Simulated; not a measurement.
Born–Oppenheimer molecular dynamics of C3H7ClO (12 atoms, charge 0, multiplicity 1). It starts at the highest image of a converged band. Of that band: The profile has 2 maxima (images 2, 6) with wells between them (image 3): this band takes more than one step, which may be the mechanism or a detour left from its start path. Neighbouring images differ by up to 3.2 eV, so the band resolves the path poorly. A vibrational analysis at the climbing image gives one clearly imaginary mode, 900i cm⁻¹: a first-order saddle point.

These are results of UKS B3LYP-D4/STO-3G, not measurements.

```
ensemble                      : NVE (velocity Verlet)
time step                     : 0.5 fs
steps asked                   : 200
starting velocities drawn for : 100 K
seed                          : 8961
```

Frames 1 fs apart, positions in Å.

Velocities at 80.0 fs (Å/ps):

```
C 2.50 -2.57 -3.12
O -2.98 2.84 4.71
C 2.64 1.95 -1.23
C -2.05 2.19 1.45
Cl 0.25 -1.09 -1.33
H 2.55 -8.01 -0.45
H 1.01 -3.69 18.67
H -8.83 -8.61 -10.39
H -2.83 -5.51 5.66
H 6.93 6.40 -10.70
H -4.85 -18.98 -7.78
H 7.81 13.11 11.49
```

```xyz
12
Properties=species:S:1:pos:R:3 time_fs=80.0 energy_less_start_eV=-0.030 T=123
C -1.873 1.375 -0.569
O -0.888 -0.018 -0.286
C 0.537 0.080 0.088
C 1.144 -1.317 0.324
Cl 0.689 1.042 1.693
H -1.803 1.215 -1.682
H -1.064 2.156 -0.432
H -1.331 -0.579 0.442
H 1.064 0.654 -0.681
H 0.971 -1.940 -0.570
H 0.674 -1.793 1.199
H 2.221 -1.238 0.495
12
Properties=species:S:1:pos:R:3 time_fs=81.0 energy_less_start_eV=-0.016 T=113
C -1.871 1.372 -0.572
O -0.891 -0.015 -0.282
C 0.539 0.082 0.087
C 1.142 -1.315 0.325
Cl 0.689 1.041 1.691
H -1.801 1.208 -1.685
H -1.062 2.152 -0.414
H -1.340 -0.586 0.432
H 1.062 0.651 -0.679
H 0.978 -1.934 -0.581
H 0.669 -1.812 1.191
H 2.229 -1.225 0.506
12
Properties=species:S:1:pos:R:3 time_fs=82.0 energy_less_start_eV=-0.005 T=104
C -1.869 1.369 -0.574
O -0.894 -0.012 -0.278
C 0.541 0.083 0.088
C 1.140 -1.313 0.326
Cl 0.689 1.040 1.690
H -1.797 1.204 -1.692
H -1.058 2.147 -0.397
H -1.349 -0.591 0.424
H 1.061 0.653 -0.684
H 0.986 -1.926 -0.589
H 0.665 -1.830 1.182
H 2.236 -1.212 0.518
12
Properties=species:S:1:pos:R:3 time_fs=83.0 energy_less_start_eV=-0.002 T=102
C -1.867 1.365 -0.576
O -0.897 -0.009 -0.274
C 0.542 0.084 0.089
C 1.139 -1.313 0.327
Cl 0.689 1.039 1.689
H -1.791 1.203 -1.701
H -1.054 2.141 -0.383
H -1.359 -0.595 0.418
H 1.062 0.660 -0.695
H 0.996 -1.917 -0.595
H 0.661 -1.846 1.172
H 2.236 -1.200 0.529
12
Properties=species:S:1:pos:R:3 time_fs=84.0 energy_less_start_eV=-0.002 T=102
C -1.865 1.360 -0.578
O -0.899 -0.005 -0.270
C 0.542 0.085 0.091
C 1.138 -1.312 0.328
Cl 0.690 1.038 1.687
H -1.784 1.206 -1.711
H -1.049 2.134 -0.371
H -1.367 -0.596 0.415
H 1.062 0.669 -0.710
H 1.007 -1.907 -0.598
H 0.659 -1.859 1.161
H 2.229 -1.190 0.540
12
Properties=species:S:1:pos:R:3 time_fs=85.0 energy_less_start_eV=-0.002 T=102
C -1.863 1.355 -0.579
O -0.901 -0.001 -0.267
C 0.542 0.086 0.094
C 1.138 -1.313 0.328
Cl 0.690 1.037 1.686
H -1.774 1.214 -1.718
H -1.046 2.125 -0.364
H -1.375 -0.594 0.414
H 1.059 0.677 -0.723
H 1.019 -1.897 -0.600
H 0.656 -1.868 1.150
H 2.216 -1.182 0.549
12
Properties=species:S:1:pos:R:3 time_fs=86.0 energy_less_start_eV=-0.002 T=102
C -1.861 1.350 -0.581
O -0.903 0.003 -0.265
C 0.541 0.087 0.097
C 1.139 -1.313 0.328
Cl 0.691 1.036 1.685
H -1.762 1.226 -1.722
H -1.045 2.115 -0.360
H -1.380 -0.590 0.414
H 1.051 0.682 -0.732
H 1.034 -1.887 -0.602
H 0.654 -1.875 1.140
H 2.201 -1.177 0.558
12
Properties=species:S:1:pos:R:3 time_fs=87.0 energy_less_start_eV=-0.010 T=108
C -1.859 1.344 -0.582
O -0.905 0.008 -0.262
C 0.540 0.089 0.099
C 1.140 -1.314 0.327
Cl 0.691 1.036 1.683
H -1.748 1.241 -1.722
H -1.044 2.105 -0.359
H -1.384 -0.583 0.417
H 1.038 0.682 -0.733
H 1.049 -1.879 -0.606
H 0.650 -1.879 1.130
H 2.188 -1.173 0.568
12
Properties=species:S:1:pos:R:3 time_fs=88.0 energy_less_start_eV=-0.024 T=119
C -1.857 1.338 -0.584
O -0.907 0.012 -0.261
C 0.538 0.090 0.102
C 1.140 -1.315 0.326
Cl 0.692 1.035 1.682
H -1.733 1.258 -1.719
H -1.045 2.095 -0.359
H -1.386 -0.573 0.421
H 1.021 0.677 -0.729
H 1.065 -1.873 -0.612
H 0.645 -1.882 1.122
H 2.181 -1.171 0.579
12
Properties=species:S:1:pos:R:3 time_fs=89.0 energy_less_start_eV=-0.036 T=128
C -1.855 1.332 -0.586
O -0.908 0.016 -0.259
C 0.536 0.092 0.104
C 1.141 -1.316 0.325
Cl 0.692 1.035 1.681
H -1.717 1.276 -1.714
H -1.046 2.088 -0.360
H -1.387 -0.560 0.427
H 1.002 0.671 -0.720
H 1.082 -1.870 -0.620
H 0.638 -1.883 1.117
H 2.183 -1.171 0.593
12
Properties=species:S:1:pos:R:3 time_fs=90.0 energy_less_start_eV=-0.036 T=128
C -1.853 1.325 -0.587
O -0.910 0.019 -0.258
C 0.533 0.093 0.107
C 1.141 -1.317 0.323
Cl 0.693 1.034 1.681
H -1.701 1.292 -1.710
H -1.048 2.084 -0.360
H -1.387 -0.546 0.436
H 0.985 0.665 -0.711
H 1.099 -1.869 -0.630
H 0.629 -1.883 1.112
H 2.190 -1.172 0.608
12
Properties=species:S:1:pos:R:3 time_fs=91.0 energy_less_start_eV=-0.027 T=121
C -1.852 1.319 -0.589
O -0.912 0.023 -0.257
C 0.529 0.094 0.110
C 1.142 -1.318 0.321
Cl 0.693 1.034 1.680
H -1.684 1.307 -1.708
H -1.050 2.084 -0.356
H -1.387 -0.531 0.448
H 0.971 0.662 -0.706
H 1.116 -1.869 -0.640
H 0.619 -1.883 1.109
H 2.200 -1.174 0.624
```

Of the whole run (100 fs, mean temperature of the second half 100 K): The conserved energy stayed within 0.068 meV per atom of its start (net change 0.024 meV per atom), so the integration is sound. A run of 0.1 ps of so small a system gives no equilibrium averages. The orbitals stay closed-shell, which can raise the energy where a bond breaks towards radicals; this wasn't checked here. Limits of this set-up: minimal basis.

The run took 12 min on 1 thread of Arm Neoverse V1 (shared host), peak memory 0.14 GiB.
